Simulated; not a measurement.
**In2HgTe4 (I-4, No. 82): smallest direct gap on the k points sampled by level of theory**

No measured value is used here.

```
level (code)     value (eV)
---------------  ----------
LDA           0.58
PBEsol        0.68
r²SCAN  (withheld)
HSE06         1.49
PBE0          2.07
```

Fill in the missing entries.


- r²SCAN, value (eV): 1.16

Computed values are for a static lattice. Spin–orbit coupling is included only where a level's name says +SOC; with heavier elements it mostly lowers gaps and can invert bands.  Values are at the measured cell. Cutoffs and k meshes differ between the levels. The program's density-functional and Hartree–Fock values are scalar-relativistic unless marked +SOC, with PAW data made under PBE.
